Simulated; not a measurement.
**Nudged elastic band run: CH$_{6}$Si**

input.yaml

```yaml
crystal:
  periodic: [false, false, false]
  atoms:
    - { symbol: Si, position_ang: [0.379215, 0.011138, 0.046324] }
    - { symbol: C, position_ang: [0.872503, -0.01244, 1.866667] }
    - { symbol: H, position_ang: [-0.012979, -0.125769, 2.512179] }
    - { symbol: H, position_ang: [1.557214, -0.849574, 2.076412] }
    - { symbol: H, position_ang: [1.381716, 0.923374, 2.146981] }
    - { symbol: H, position_ang: [1.583966, 0.164162, -0.823376] }
    - { symbol: H, position_ang: [-0.547969, 1.148291, -0.233842] }
    - { symbol: H, position_ang: [-0.311065, -1.259182, -0.329245] }
basis:
  gaussian: { orbitals: def2-SVP }
hamiltonian:
  xc: b3lyp
  dispersion: d4
neb:
  order_check: false
  images: 5
  f_tol: 0.05
  max_iterations: 60
  final_atoms:
    - { symbol: Si, position_ang: [0.11467007, 0.00449363, -0.95744066] }
    - { symbol: C, position_ang: [1.23917359, 0.01006536, 1.7872704] }
    - { symbol: H, position_ang: [0.18382291, -0.22565624, 1.96629581] }
    - { symbol: H, position_ang: [1.87833475, -0.76857667, 2.22514918] }
    - { symbol: H, position_ang: [1.48325375, 0.9964376, 2.20276378] }
    - { symbol: H, position_ang: [1.48287494, 0.03799625, 0.69659295] }
    - { symbol: H, position_ang: [-0.75900247, 1.07589015, -0.29988631] }
    - { symbol: H, position_ang: [-0.72052653, -1.13065006, -0.35864515] }
  initial_path:
    images:
      - { positions_ang: [[0.379215, 0.011138, 0.046324], [0.872503, -0.01244, 1.866667], [-0.012979, -0.125769, 2.512179], [1.557214, -0.849574, 2.076412], [1.381716, 0.923374, 2.146981], [1.583966, 0.164162, -0.823376], [-0.547969, 1.148291, -0.233842], [-0.311065, -1.259182, -0.329245]] }
      - { positions_ang: [[0.25573261, 0.00965069, 0.0289382], [0.96567135, -0.01027465, 1.81768026], [0.04050933, -0.18787752, 2.36787441], [1.67572507, -0.80709707, 2.0824448], [1.38284333, 0.95281429, 2.13024842], [1.60428582, 0.10877098, -0.4572888], [-0.58823454, 1.16662318, -0.32039685], [-0.43393197, -1.2326099, -0.38740044]] }
      - { positions_ang: [[0.13225022, 0.00816338, 0.01155241], [1.0588397, -0.00810929, 1.76869351], [0.09399766, -0.24998604, 2.22356982], [1.79423613, -0.76462014, 2.08847759], [1.38397067, 0.98225458, 2.11351585], [1.62460565, 0.05337997, -0.0912016], [-0.62850008, 1.18495535, -0.40695171], [-0.55679894, -1.20603779, -0.44555587]] }
      - { positions_ang: [[0.00876783, 0.00667606, -0.00583339], [1.15200804, -0.00594394, 1.71970677], [0.14748599, -0.31209456, 2.07926522], [1.9127472, -0.72214321, 2.09451039], [1.385098, 1.01169486, 2.09678327], [1.64492547, -0.00201105, 0.2748856], [-0.66876562, 1.20328753, -0.49350656], [-0.67966591, -1.17946569, -0.50371131]] }
      - { positions_ang: [[0.04406858, 0.00594859, -0.32303581], [1.18106322, -0.00060751, 1.74222798], [0.15959829, -0.28328179, 2.04160875], [1.90127638, -0.73762103, 2.13805665], [1.41781658, 1.00660911, 2.1321101], [1.59090863, 0.01132471, 0.41545472], [-0.69884457, 1.16082174, -0.42896647], [-0.69328611, -1.16319381, -0.45535592]] }
      - { positions_ang: [[0.07936932, 0.00522111, -0.64023824], [1.21011841, 0.00472893, 1.76474919], [0.1717106, -0.25446902, 2.00395228], [1.88980556, -0.75309885, 2.18160291], [1.45053517, 1.00152335, 2.16743694], [1.53689178, 0.02466048, 0.55602383], [-0.72892352, 1.11835594, -0.36442639], [-0.70690632, -1.14692194, -0.40700053]] }
      - { positions_ang: [[0.11467007, 0.00449363, -0.95744066], [1.23917359, 0.01006536, 1.7872704], [0.18382291, -0.22565624, 1.96629581], [1.87833475, -0.76857667, 2.22514918], [1.48325375, 0.9964376, 2.20276378], [1.48287494, 0.03799625, 0.69659295], [-0.75900247, 1.07589015, -0.29988631], [-0.72052653, -1.13065006, -0.35864515]] }
```

Command:

```bash
$ dft run input.yaml --threads 1 --pin off --max-ram 2048MiB --backend cpu --events-out ev --progress --plain --runs-dir out
```

Output, in part (warnings, iteration lines, the closing report on the highest movable image, with atoms numbered from 0):

```
NEB end point (image 0): max|allowed force component| = 5.929e-3 eV/Å (the criterion of neb.relax_end_points is 1.000e-2)
NEB end point (image 6): max|allowed force component| = 1.261e-2 eV/Å (the criterion of neb.relax_end_points is 1.000e-2)
NEB iter   1: max|band force component| = 4.462e0 eV/Å  barrier→ = 4.5339 eV  barrier← = 2.3848 eV  Δτ_max = 0.2000 Å  (155 SCF iters)
NEB iter   2: max|band force component| = 2.562e0 eV/Å  barrier→ = 3.2746 eV  barrier← = 1.1255 eV  Δτ_max = 0.1860 Å  (124 SCF iters)
NEB iter   3: max|band force component| = 1.415e0 eV/Å  barrier→ = 3.0230 eV  barrier← = 0.8739 eV  Δτ_max = 0.0829 Å  (111 SCF iters)
NEB iter   4: max|band force component| = 9.358e-1 eV/Å  barrier→ = 2.9337 eV  barrier← = 0.7846 eV  CI = image 4  Δτ_max = 0.1251 Å  (111 SCF iters)
NEB iter   5: max|band force component| = 1.320e0 eV/Å  barrier→ = 3.1281 eV  barrier← = 0.9791 eV  CI = image 4  Δτ_max = 0.0623 Å  (114 SCF iters)
NEB iter   6: max|band force component| = 3.249e-1 eV/Å  barrier→ = 3.0799 eV  barrier← = 0.9309 eV  CI = image 4  Δτ_max = 0.0307 Å  (106 SCF iters)
NEB iter   7: max|band force component| = 1.404e-1 eV/Å  barrier→ = 3.0726 eV  barrier← = 0.9235 eV  CI = image 4  Δτ_max = 0.0186 Å  (104 SCF iters)
NEB iter   8: max|band force component| = 8.502e-2 eV/Å  barrier→ = 3.0703 eV  barrier← = 0.9212 eV  CI = image 4  Δτ_max = 0.0299 Å  (104 SCF iters)
NEB iter   9: max|band force component| = 5.148e-2 eV/Å  barrier→ = 3.0695 eV  barrier← = 0.9205 eV  CI = image 4  Δτ_max = 0.0180 Å  (105 SCF iters)
NEB iter  10: max|band force component| = 3.355e-2 eV/Å  barrier→ = 3.0691 eV  barrier← = 0.9200 eV  CI = image 4  Δτ_max = 0.0000 Å  (220 SCF iters)
Total energy: -9007.01736275 eV, -331.0017829056 hartree
Atom 0 at     0.263312     0.014503    -0.491926 Å, force     0.022099    -0.001311     0.019078 eV/Å
Atom 1 at     1.006953    -0.000627     1.709169 Å, force     0.004931    -0.024464    -0.032821 eV/Å
Atom 2 at     0.050979    -0.279863     2.163839 Å, force     0.006597     0.013803     0.010004 eV/Å
Atom 3 at     1.783249    -0.733149     1.965774 Å, force    -0.009156    -0.005028     0.003193 eV/Å
Atom 4 at     1.308342     1.016668     1.985237 Å, force    -0.005003     0.001389    -0.002386 eV/Å
Atom 5 at     1.589441    -0.008233     0.245589 Å, force    -0.008902     0.016086     0.004518 eV/Å
Atom 6 at    -0.558178     1.204450    -0.111104 Å, force    -0.007724     0.004821    -0.003535 eV/Å
Atom 7 at    -0.541497    -1.213749    -0.204478 Å, force    -0.002843    -0.005295     0.001950 eV/Å
Dipole moment:     0.051340    -0.005530     0.255244 e Å
```

It converged. Neighbouring images differ by up to 1.5 eV, so the band resolves the path poorly. A vibrational analysis at the climbing image gives one clearly imaginary mode, 1189i cm⁻¹: a first-order saddle point. The orbitals stay closed-shell, which can raise the energy where a bond breaks towards radicals; this wasn't checked here.

Final band (atoms are numbered from 1 in the order of the input):

```csv
image,path coordinate (Å),energy (eV),Si1–C2 (Å),Si1–H6 (Å),C2–H6 (Å)
0,0.00,0.00,1.89,1.49,2.79
1,0.41,0.08,1.87,1.49,2.60
2,0.81,0.71,1.88,1.46,2.24
3,1.22,2.20,2.05,1.44,1.88
4,1.63,3.07,2.32,1.52,1.58
5,2.15,2.30,2.60,1.80,1.17
6,2.68,2.15,2.97,2.15,1.12
```

Time of the run: 43 s on 1 thread of Intel(R) Xeon(R) 6975P-C (Granite Rapids), with other jobs on the host, peak memory 0.13 GiB.
